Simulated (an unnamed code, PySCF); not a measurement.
Wanted: the gas-phase enthalpy of formation of CC(=O)C(C)=O at 298 K. Reaction (SMILES): CC(=O)C(C)=O + 4 C (CH4) -> 2 C=O (CH2O) [formaldehyde] + 3 CC (C2H6) [ethane]; bond separation energy.

Structures are relaxed separately at B3LYP-D3(BJ)/def2-TZVP in the unnamed code, one conformer each, not searched for the lowest. Correlated levels leave the core frozen unless marked. Open shells are spin-unrestricted. Spin-orbit coupling is left out. Non-relativistic. CBS marks a two-point X^-3 extrapolation of the correlation energy; Hartree-Fock from the larger set. The bracket is a focal-point correction in the basis named. Thermal terms are rigid-rotor harmonic-oscillator values from B3LYP-D3(BJ) frequencies (unnamed code or PySCF) at 298.15 K and 1 atm. 1 Eh = 627.5095 kcal/mol. PBE is always shown; the other two functionals were drawn at random. The atomisation route leaves out scalar relativity and anharmonic zero-point terms, the atoms' spin-orbit terms, and in the frozen-core level the core correlation. Atomic data: G2/97 table in ASE.

Tabulated enthalpies of formation of the partners: C (CH4) -17.8 kcal/mol, ATcT 1.112; C=O (CH2O) -26.1 kcal/mol, ATcT 1.112; CC (C2H6) -20.0 kcal/mol, ATcT 1.112.

```csv
level,computed ΔH of the reaction (kcal/mol),ΔHf by atomisation and measured atoms (kcal/mol)
PBE/def2-TZVPD (unnamed code),37.3,-114.9
B3LYP-D3(BJ)/def2-TZVPD (unnamed code + dftd3),37.0,-78.0
wB97M-V/def2-TZVPD (unnamed code),37.2,-80.3
"RI-MP2/CBS(cc-pVTZ,cc-pVQZ)+[CCSD(T)-MP2]/cc-pVTZ (unnamed code)",36.3,-76.9
```

Question: Derive ΔHf from the reaction at each level, and compare how far the levels part by the two routes.

Answer: 
The partners sum to -41.0 kcal/mol (products minus other reactants), so ΔHf = (-41.0 - ΔH):
- PBE/def2-TZVPD: -78.3; errors -0.3 by the reaction, -36.9 by atomisation
- B3LYP-D3(BJ)/def2-TZVPD: -78.0; errors +0.0 by the reaction, +0.0 by atomisation
- wB97M-V/def2-TZVPD: -78.2; errors -0.2 by the reaction, -2.3 by atomisation
- RI-MP2/CBS(cc-pVTZ,cc-pVQZ)+[CCSD(T)-MP2]/cc-pVTZ: -77.3; errors +0.7 by the reaction, +1.1 by atomisation
All levels span 1.0 kcal/mol by the reaction and 38.0 by atomisation; without PBE they span 0.9 and 3.4. The errors are against the measured -78.0 kcal/mol (ATcT 1.112).
